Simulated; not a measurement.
in.yaml

```yaml
crystal:
  periodic: [false, false, false]
  atoms:
    - {symbol: Ga, position_ang: [0.000000, 0.000000, 0.000000]}
    - {symbol: H, position_ang: [0.000000, 0.000000, 1.602600]}
basis:
  gaussian: {orbitals: aug-cc-pVDZ}
magnetization: {spin_polarized: false, initial_magnetization: 4}
correlation: {method: sc_nevpt2, electrons: outside_noble_gas, active_space: {window: {electrons: 7, orbitals: 6}}}
accuracy: high
```

```sh
$ dft run in.yaml --threads 1 --pin off --events-out ev --progress --plain --max-ram 2393MiB
```

(1) One thing in this input was set wrong on purpose, beside settings that are merely unusual. What is the gravest fault, and what does the program do?

Answers

(1) Impossible active window. How the run ends: stopped by an error.
```
800 factors; integrals over basis functions are off by at most 4.1e-9 eV
mean field evaluation 1: about -52339.9361 eV, gradient 1.1e1 eV
mean field evaluation 2: about -52339.9384 eV, gradient 1.1e1 eV
mean field evaluation 4: about -52342.1876 eV, gradient 7.9e-1 eV
mean field evaluation 8: about -52342.1966 eV, gradient 2.2e-3 eV
mean field -52342.19661372 eV, -1923.5402467392 hartree, gradient 2.6e-8 eV, S^2 6.000000; 0 other end points of the search recorded, 0 dependent functions left out
reference -52342.19661372 eV, -1923.5402467392 hartree; 18, 14 occupied and 27, 31 virtual orbitals, 800 factors
Error: 7 electrons in 6 orbitals form no window around the highest filled level of the reference
```

The calculation behind this (2 atoms in its input) lasted 0.99 s of wall time on one thread of Arm Neoverse V1. The host was shared with other jobs. The program was a development build.
